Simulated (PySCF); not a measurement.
# C3H5NO (SMILES OC1C=NC1): B2PLYP/def2-SVP

What is the vertical ionisation energy of C3H5NO at B2PLYP/def2-SVP? Input form: a Python script.

The calculation is run with PySCF 2.14.0.

**1. The system as given**

The species is C3H5NO (10 atoms), meant as a singlet with charge 0. SMILES: `OC1C=NC1`. Geometry: relaxed at GFN2-xTB. This is one conformer, not always the lowest.

Bond lengths: O1–C2 1.395 Å, C2–C3 1.503 Å, C3–N4 1.276 Å, C2–C5 1.559 Å, N4–C5 1.474 Å, O1–H6 0.964 Å, C2–H7 1.101 Å, C3–H8 1.075 Å, C5–H9 1.088 Å, C5–H10 1.089 Å. Some angles: O1–C2–C3 116.9°, O1–C2–C5 119.5°, C3–C2–C5 81.2°, C2–C3–N4 98.1°, C3–N4–C5 92.7°, C2–C5–N4 87.8°, O1–C2–H7 111.7°, C3–C2–H7 112.1°, C5–C2–H7 112.2°, C2–O1–H6 109.5°.

**2. The energy at B2PLYP/def2-SVP**

Contents of geometry.xyz:

```xyz
10
C3H5NO
O     -1.611360     0.385990    -0.442750
C     -0.263450     0.032680    -0.507750
C      0.117830    -1.305590     0.060790
N      0.975000    -0.900240     0.914590
C      0.710990     0.517020     0.609180
H     -1.714350     1.309510    -0.697510
H      0.149660     0.187180    -1.516460
H     -0.182250    -2.314730    -0.157190
H      0.221370     1.019590     1.440560
H      1.596570     1.068590     0.296540
```

Contents of run.py:

```python
from pyscf import gto, dft, mp

molecule = gto.M(
    atom='geometry.xyz',
    basis='def2-svp',
    verbose=3,
    max_memory=1860,
)

mf = dft.RKS(molecule)
mf.xc = '0.53*HF + 0.47*B88, 0.73*LYP'
mf.grids.level = 3
mf.conv_tol = 1e-10
mf.kernel()
if not mf.converged:
    mf = mf.newton().run(mf.mo_coeff, mf.mo_occ)

pt = mp.MP2(mf, frozen=5).run()
e_tot = mf.e_tot + 0.27 * pt.e_corr
print('PT2 part  %.8f' % (0.27 * pt.e_corr))
print('E = %.10f Eh' % e_tot)
```

Run with:

```bash
$ OMP_NUM_THREADS=1 python run.py
```

What it wrote:

```text
converged SCF energy = -246.542617337802
E(RMP2) = -247.452136666509  E_corr = -0.909519328706658
E(SCS-RMP2) = -247.434626487395  E_corr = -0.892009149592349
PT2 part  -0.24557022
E = -246.7881875566 Eh
```

Wall time 12 s (1 thread of Arm Neoverse V1, shared host); peak memory 0.46 GiB.

**3. The doublet cation**

Contents of job.py:

```python
from pyscf import gto, dft, mp

mol = gto.M(
    atom='''
O     -3.045029     0.729415    -0.836676
C     -0.497848     0.061756    -0.959508
C      0.222666    -2.467208     0.114876
N      1.842483    -1.701207     1.728325
C      1.343576     0.977026     1.151183
H     -3.239652     2.474615    -1.318103
H      0.282816     0.353719    -2.865694
H     -0.344403    -4.374206    -0.297046
H      0.418329     1.926746     2.722264
H      3.017080     2.019342     0.560379
''',
    unit='bohr',
    spin=1,
    basis='def2-svp',
    max_memory=1860,
    charge=1,
    verbose=3,
)

myscf = dft.UKS(mol)
myscf.xc = '0.53*HF + 0.47*B88, 0.73*LYP'
myscf.conv_tol = 1e-10
myscf.grids.level = 3
myscf.kernel()
if not myscf.converged:
    myscf = myscf.newton().run(myscf.mo_coeff, myscf.mo_occ)

pt = mp.MP2(myscf, frozen=5).run()
etot = myscf.e_tot + 0.27 * pt.e_corr
print('PT2 part  %.8f' % (0.27 * pt.e_corr))
print('E = %.10f Eh' % etot)
```

Run with:

```bash
$ OMP_NUM_THREADS=1 python job.py
```

What it wrote:

```text
converged SCF energy = -246.199445036044  <S^2> = 0.77657211  2S+1 = 2.0263979
E(UMP2) = -247.089789760459  E_corr = -0.890344724414855
E(SCS-UMP2) = -247.06900975193  E_corr = -0.869564715886012
PT2 part  -0.24039308
E = -246.4398381116 Eh
```

It took 34 s on 1 thread of Arm Neoverse V1, shared host; peak memory 0.47 GiB.

**4. Summary of results**

At B2PLYP/def2-SVP, 5 core orbitals frozen:

```
                                                                quantity          value
                                            singlet C3H5NO: total energy  -246.78819 Eh
                                singlet C3H5NO: dipole moment (SCF part)         2.80 D
                       singlet C3H5NO: HOMO energy (SCF part's orbitals)       -8.57 eV
                       singlet C3H5NO: LUMO energy (SCF part's orbitals)        1.36 eV
                     singlet C3H5NO: HOMO–LUMO gap (SCF part's orbitals)        9.93 eV
                                            doublet cation: total energy  -246.43984 Eh
doublet cation: HOMO energy (SCF part's orbitals) (highest over α and β)      -15.66 eV
 doublet cation: LUMO energy (SCF part's orbitals) (lowest over α and β)      -10.04 eV
                                                    doublet cation: ⟨S²⟩          0.777
                      vertical ionisation energy (to the doublet cation)       9.479 eV
```

What this shows: Removing an electron at fixed nuclei costs 9.48 eV (915 kJ/mol). −ε(HOMO) before ionisation, 8.57 eV, is 0.91 eV below this ionisation energy. Mulliken charges (doublet cation) run from -0.26 on O1 to +0.23 on H6.
